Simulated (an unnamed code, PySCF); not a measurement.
Free donor molecules (Lewis bases that can bind to B(Cl)3), each computed alone, not in the adduct. Gas-phase values, no solvent. One relaxed conformer stands for each flexible species; it need not be the lowest. Strings in code marks are SMILES.

Quantity: vertical ionisation energy (energy after one electron is removed minus that of the parent at the parent's geometry), in eV.

Level 1: PBE-D3(BJ)/def2-TZVP // B3LYP-D3(BJ)/def2-SVP (PySCF)
Level 2: frozen-core MP2/cc-pVTZ // B3LYP-D3(BJ)/def2-SVP (unnamed code)
Level 3: PBE/6-31G* // B3LYP-D3(BJ)/def2-SVP (PySCF)
Level 4: minus the HOMO energy of HF/STO-3G // B3LYP-D3(BJ)/def2-SVP (PySCF)

| species | level 2 | level 3 | level 4 |
|---|---|---|---|
| `CN(C)C` | 8.54 | 7.97 | 7.65 |
| `N` | 10.93 | 10.72 | 9.70 |
| `COC` | 10.44 | 9.53 | 9.07 |
| `CO` | 11.29 | 10.40 | 9.68 |
| `O` | 12.65 | 12.33 | 10.66 |
| `CC#N` | 12.82 | 11.96 | 11.00 |

What does level 1 give for each, and how far do the other levels lie from it on average?


- `CN(C)C`: 8.14
- `N`: 10.98
- `COC`: 9.71
- `CO`: 10.63
- `O`: 12.67
- `CC#N`: 12.08
Mean absolute difference from level 1, which has limits of its own, over these rows (drawn at random from the members that have all these levels): level 2 0.432 eV, level 3 0.218 eV, level 4 1.08 eV.
